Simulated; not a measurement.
BH, closed-shell singlet (the spin of the measured ground state), most abundant isotopes (1.0078 and 11.0093 u). Constants from fifth-degree fits in 1/R to seven points on the lowest solution found; no spin–orbit coupling, no relativity up to Kr; ω_e x_e and α_e move by some per cent with the fit.

Cores are frozen in the correlated methods. CBS(a, b) extrapolates the correlation energy as X⁻³ and adds the Hartree–Fock energy of set b.

Codes used: unnamed code (Gaussian orbitals). Values without a source in brackets are computed.

At CCSD(T)/CBS(aug-cc-pVQZ, aug-cc-pV5Z): B₀ = 11.814 cm⁻¹, fundamental 2262 cm⁻¹.

Taking the state as ¹Σ, work out the ideal-gas entropy and heat capacity at 298.15 K and 1 bar (rigid rotor, harmonic oscillator at the fundamental, no nuclear spin).


Translation: S = R(1.5 ln M + 2.5 ln T − 1.1517) with M = 12.017 u gives 139.86 J/(mol K). Rotation: q = kT/(σhcB₀) = 17.5 with σ = 1 and hc/k = 1.43878 cm K, S = R(ln q + 1) = 32.13. Vibration: u = hcν/kT = 10.917, S = R(u/(eᵘ − 1) − ln(1 − e⁻ᵘ)) = 0.00. Sum S° = 172.0 J/(mol K). C_p = 7R/2 + R u² eᵘ/(eᵘ − 1)² = 29.12 J/(mol K).

Doubts at one or more of the structures used: a restricted determinant that unrestricted orbitals would lower (CCSD(T)/CBS(aug-cc-pVQZ, aug-cc-pV5Z)).

The program is a code for electronic structure.
